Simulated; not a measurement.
**SiH₄ (singlet): the correlation ladder at distance H1–H2 along a hydrogen transfer = 0.838 Å, 6-31G**

One table from this session's results is given with a row withheld; the runs are named, their logs left out.

The runs use an electronic-structure code, Gaussian basis; 6-31G, core rule «outside noble gas», up to 5 orbitals frozen.

Plan: UHF; CCSD(T) on RHF; CCSD(T) on UHF; BCCD(T) on RHF; CISD; CCSDT(Q) on RHF; CCSDT(Q) on UHF; CISDTQ; CCSDTQ on RHF; CCSDTQ on UHF; CASSCF and MRCISD+Q, 2 electrons in 2 orbitals; CASSCF and NEVPT2, 2 electrons in 2 orbitals; CASSCF and MRCISD+Q, 8 electrons in 8 orbitals; CASSCF and NEVPT2, 8 electrons in 8 orbitals; Full CI.

8 further runs of the same task are left out: 6 that didn't finish, 2 set aside as unsound or not needed.

## The system

The geometry derives from fragments relaxed apart (PBE0/def2-TZVP) and kept rigid, so it is no stationary point. A hydrogen atom is moved between rigid fragments.

5 atoms, charge 0, spin multiplicity 1.

Atoms are counted from 1 here; the program's logs count them from 0.

Bond lengths: H1–H2 0.838 Å, Si3–H4 1.526 Å, Si3–H5 1.526 Å. Angles: H4–Si3–H5 91.2°.

Set-up of the first run:

Contents of in.yaml:

```yaml
crystal:
  periodic: [false, false, false]
  atoms:
    - {symbol: H, position_ang: [-2.720844, 0.054876, 0.000000]}
    - {symbol: H, position_ang: [-1.882844, 0.054876, 0.000000]}
    - {symbol: Si, position_ang: [0.113156, 0.054876, 0.000000]}
    - {symbol: H, position_ang: [0.725337, -0.819409, 1.090012]}
    - {symbol: H, position_ang: [0.725337, -0.819409, -1.090012]}
basis:
  gaussian: {orbitals: 6-31G}
magnetization: {spin_polarized: true, initial_magnetization: 0}
hamiltonian: {xc: hf}
output: {orbitals: {seedname: orbitals}}
```

Command:

```bash
$ dft run in.yaml --threads 1 --pin off --events-out ev --progress --plain --max-ram 2393MiB
```

Among the steps run: UHF; CCSD(T) on RHF; CCSD(T) on UHF; BCCD(T) on RHF; CISD; CCSDT(Q) on RHF; CCSDT(Q) on UHF; CISDTQ; CCSDTQ on RHF; CCSDTQ on UHF; CASSCF and MRCISD+Q, 2 electrons in 2 orbitals; CASSCF and NEVPT2, 2 electrons in 2 orbitals; CASSCF and MRCISD+Q, 8 electrons in 8 orbitals; CASSCF and NEVPT2, 8 electrons in 8 orbitals; Full CI.

One of the session's tables, all rows but one given; the rest of the session is left out.

```
          method  from FCI (kcal/mol)
             RHF               +59.73
             UHF               +58.36
            RMP2               +18.58
            CISD                +3.84
           RCCSD                +0.84
        RCCSD(T)                +0.26
         BCCD(T)                +0.26
          RCCSDT                +0.06
          CISDTQ                +0.10
       RCCSDT(Q)                +0.02
         RCCSDTQ                 0.00
     CASSCF pair               +46.68
     NEVPT2 pair               +15.94
  CASSCF valence               +15.76
  NEVPT2 valence                +4.83
  MRCISD valence                +0.57
MRCISD+Q valence                    ?
             FCI                    0
```

Q: Estimate the row for MRCISD+Q valence from the others.

**Answer.** from FCI (kcal/mol): +0.32. In the column «from FCI (kcal/mol)» it lies between BCCD(T) (+0.26) and MRCISD valence (+0.57).

Among the levels timed on like hardware and quicker than the yardstick, those that no quicker one beats, quickest first: RCCSD(T) (0.18 s, +0.26 kcal/mol); BCCD(T) (0.24 s, +0.26 kcal/mol); RCCSDT(Q) (0.54 s, +0.02 kcal/mol); RCCSDTQ (3.1 s, 0.00 kcal/mol). Runs this short are mostly start-up, so their order is noise.

Not comparable, so not listed: CCSD(T) on UHF; CCSDT(Q) on UHF; CCSDTQ on UHF; CASSCF and MRCISD+Q, 2 electrons in 2 orbitals (they don't share determinant, frozen orbitals or solution with the rows shown, or repeat one).

To keep in mind: The yardstick is full CI for this spin, exact in this basis with these frozen cores. Of the multireference levels listed MRCISD+Q valence comes nearest in total energy (+0.32 kcal/mol), which doesn't show that its space is the better one. Warnings in the runs' records: passed over end.

Time and hardware: 15 timed runs behind this (inputs of 5 atoms) took 0.18 to 18 s of wall time each (median 0.57 s), on one thread of Arm Neoverse V1. Of these: BCCD(T)/6-31G, 0.24 s; CCSD(T)/6-31G (2 runs), 0.18 to 0.57 s each; CCSDT(Q)/6-31G (2 runs), 0.54 to 2.6 s each; CCSDTQ/6-31G (2 runs), 3.1 to 18 s each. Each time covers all that its run computed. The hosts were shared, so the times are rough. The program was a development build.
